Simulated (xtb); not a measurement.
# C3H8NS− (SMILES NCCC[S-]) at GFN2-xTB

What is the energy change on altering one bond length of C3H8NS− at GFN2-xTB? 

Program for the calculation: xtb 6.7.1.

2 further runs of the same task are left out: 2 set aside as unsound or not needed.

### Step 1. The system as given

C3H8NS− has 13 atoms, charge -1, and is taken as a singlet. As SMILES, `NCCC[S-]`. Geometry: relaxed at GFN2-xTB. This is one conformer, not always the lowest.

Bond lengths: N1–C2 1.464 Å, C2–C3 1.520 Å, C3–C4 1.530 Å, C4–S5 1.805 Å, N1–H6 1.018 Å, N1–H7 1.016 Å, C2–H8 1.092 Å, C2–H9 1.105 Å, C3–H10 1.092 Å, C3–H11 1.101 Å, C4–H12 1.100 Å, C4–H13 1.102 Å. Some angles: N1–C2–C3 111.4°, C2–C3–C4 110.7°, C3–C4–S5 113.2°, N1–C2–H8 108.6°, N1–C2–H9 112.2°, C3–C2–H8 107.9°, C3–C2–H9 108.9°, C2–N1–H6 109.0°, C2–N1–H7 109.4°, C2–C3–H10 108.7°.

### Step 2. Energy and gradient at GFN2-xTB

input.inp

```
$chrg -1
$spin 0
$end
```

coord

```
$coord angs
    -0.6045200     1.5515000     1.2400500  N
    -0.6461400     0.5169900     0.2056300  C
     0.6659500    -0.2474000     0.1332400  C
     0.6018300    -1.3298800    -0.9455300  C
    -0.7195900    -2.5282500    -0.6709800  S
     0.1317400     2.2166900     1.0146600  H
    -1.4832000     2.0615300     1.2422100  H
    -1.4353000    -0.1949400     0.4574600  H
    -0.8726000     0.9336700    -0.7925000  H
     0.8533700    -0.7133600     1.1028300  H
     1.4923500     0.4475800    -0.0817600  H
     1.5647100    -1.8609000    -0.9781200  H
     0.4514100    -0.8532300    -1.9271900  H
$end
```

Started as:

```console
$ xtb --grad --json -I input.inp --gfn2 -- coord | tee coord.out
```

What it wrote:

```text
* xtb version 6.7.1
[...]
          :  # basis functions                  34          :
[...]
          :  # electrons                        32          :
[...]
          :  Hamiltonian                  GFN2-xTB          :
[...]
          :  net charge                         -1          :
          :  unpaired electrons                  0          :
[...]
   *** convergence criteria satisfied after 11 iterations ***
[...]
         ::                     SUMMARY                     ::
         :::::::::::::::::::::::::::::::::::::::::::::::::::::
         :: total energy             -16.851809911077 Eh    ::
         :: gradient norm              0.000711832419 Eh/a0 ::
         :: HOMO-LUMO gap              4.239158523253 eV    ::
         ::.................................................::
         :: SCC energy               -17.028092328376 Eh    ::
         :: -> isotropic ES            0.150228755630 Eh    ::
         :: -> anisotropic ES          0.006175667902 Eh    ::
         :: -> anisotropic XC          0.015140769241 Eh    ::
         :: -> dispersion             -0.008453253982 Eh    ::
         :: repulsion energy           0.176282417299 Eh    ::
         :: add. restraining           0.000000000000 Eh    ::
         :: total charge              -1.000000000000 e     ::
         :::::::::::::::::::::::::::::::::::::::::::::::::::::
[...]
        16        2.0000           -0.0955374              -2.5997 (HOMO)
        17                          0.0602488               1.6395 (LUMO)
[...]
     #   Z          covCN         q      C6AA      α(0)
     1   7 N        2.628    -0.350    29.009     7.999
     2   6 C        3.732     0.039    20.002     6.384
     3   6 C        3.826    -0.035    21.185     6.549
     4   6 C        3.795     0.072    19.379     6.269
     5  16 S        0.997    -0.904   182.780    22.866
     6   1 H        0.860     0.114     1.670     2.025
     7   1 H        0.860     0.115     1.663     2.020
     8   1 H        0.924     0.058     2.218     2.329
     9   1 H        0.922    -0.019     3.407     2.887
    10   1 H        0.924     0.022     2.707     2.573
    11   1 H        0.923    -0.030     3.642     2.985
    12   1 H        0.923    -0.040     3.846     3.067
    13   1 H        0.923    -0.044     3.953     3.109
[...]
     #   Z sym  total        # sym  WBO       # sym  WBO       # sym  WBO
 ---------------------------------------------------------------------------
     1   7 N    2.991 --     2 C    1.006     7 H    0.974     6 H    0.974
     2   6 C    3.974 --     3 C    1.010     1 N    1.006     9 H    0.971
                             8 H    0.970
     3   6 C    3.992 --     2 C    1.010     4 C    0.997    10 H    0.979
                            11 H    0.973
     4   6 C    3.983 --     5 S    1.016     3 C    0.997    12 H    0.978
                            13 H    0.977
     5  16 S    1.075 --     4 C    1.016
     6   1 H    0.987 --     1 N    0.974
     7   1 H    0.986 --     1 N    0.974
     8   1 H    0.997 --     2 C    0.970
     9   1 H    1.000 --     2 C    0.971
    10   1 H    1.000 --     3 C    0.979
[...]
molecular dipole:
                 x           y           z       tot (Debye)
 q only:        0.991       4.194       1.056
   full:        1.440       4.946       0.676      13.206
molecular quadrupole (traceless):
[...]
          | TOTAL ENERGY              -16.851809911077 Eh   |
          | GRADIENT NORM               0.000711832419 Eh/α |
          | HOMO-LUMO GAP               4.239158523253 eV   |
           -------------------------------------------------
[...]
```

Standard error:

```text
normal termination of xtb
```

Wall time 0.029 s (1 thread of Intel Xeon 6975P-C (Granite Rapids), shared host).

### Step 3. The distorted shape

start.xyz

```xyz
13
start
N     -0.85246     1.34299     1.30455
C     -0.89408     0.30848     0.27014
C      0.41801    -0.45591     0.19774
C      0.35389    -1.53839    -0.88102
S     -0.96753    -2.73676    -0.60648
H     -0.11620     2.00818     1.07916
H     -1.73114     1.85302     1.30672
H     -1.68324    -0.40345     0.52196
H     -1.12054     0.72516    -0.72800
H      0.60543    -0.92187     1.16734
H      1.49235     0.44758    -0.08176
H      1.31677    -2.06941    -0.91362
H      0.20347    -1.06174    -1.86268
```

Started as:

```console
$ xtb start.xyz --json --chrg -1 --grad --gfn 2 -P 1 | tee start.out
```

What it wrote, cut to the lines that bear on the results:

```text
* xtb version 6.7.1
[...]
          :  # basis functions                  34          :
[...]
          :  # electrons                        32          :
[...]
          :  Hamiltonian                  GFN2-xTB          :
[...]
          :  net charge                         -1          :
          :  unpaired electrons                  0          :
[...]
   *** convergence criteria satisfied after 12 iterations ***
[...]
         ::                     SUMMARY                     ::
         :::::::::::::::::::::::::::::::::::::::::::::::::::::
         :: total energy             -16.822871100173 Eh    ::
         :: gradient norm              0.074827222492 Eh/a0 ::
         :: HOMO-LUMO gap              2.935612011400 eV    ::
         ::.................................................::
         :: SCC energy               -16.984705819847 Eh    ::
         :: -> isotropic ES            0.144923874732 Eh    ::
         :: -> anisotropic ES          0.006508475253 Eh    ::
         :: -> anisotropic XC          0.016299010612 Eh    ::
         :: -> dispersion             -0.009179194324 Eh    ::
         :: repulsion energy           0.161834719675 Eh    ::
         :: add. restraining           0.000000000000 Eh    ::
         :: total charge              -1.000000000000 e     ::
         :::::::::::::::::::::::::::::::::::::::::::::::::::::
[...]
        16        2.0000           -0.1036013              -2.8191 (HOMO)
        17                          0.0042805               0.1165 (LUMO)
[...]
molecular dipole:
                 x           y           z       tot (Debye)
 q only:        1.140       4.319       0.947
   full:        1.593       5.063       0.570      13.568
molecular quadrupole (traceless):
[...]
          | TOTAL ENERGY              -16.822871100173 Eh   |
          | GRADIENT NORM               0.074827222492 Eh/α |
          | HOMO-LUMO GAP               2.935612011400 eV   |
           -------------------------------------------------
[...]
```

Standard error:

```text
normal termination of xtb
```

It took 0.029 s on 1 thread of Intel Xeon 6975P-C (Granite Rapids), shared host.

### Step 4. Results

Level: GFN2-xTB.

```
                                                          quantity          value
                                         first shape: total energy   -16.85181 Eh
                                          first shape: HOMO energy       -2.60 eV
                                          first shape: LUMO energy        1.64 eV
                                        first shape: HOMO–LUMO gap        4.24 eV
                                    first shape: dispersion energy  -22.19 kJ/mol
                             first shape: largest force on an atom     0.020 eV/Å
                       first shape: mean polarisability (D4 model)     71.1 bohr³
                                     distorted shape: total energy   -16.82287 Eh
                                      distorted shape: HOMO energy       -2.82 eV
                                      distorted shape: LUMO energy        0.12 eV
                                    distorted shape: HOMO–LUMO gap        2.94 eV
                                distorted shape: dispersion energy  -24.10 kJ/mol
                         distorted shape: largest force on an atom     3.244 eV/Å
                   distorted shape: mean polarisability (D4 model)     75.1 bohr³
energy change with the C3–H11 bond stretched from 1.101 to 1.431 Å       0.787 eV
```

With the C3–H11 bond stretched from 1.101 to 1.431 Å the energy rises by 0.79 eV (76.0 kJ/mol). Mulliken charges (first shape) run from -0.90 on S5 to +0.12 on H7.
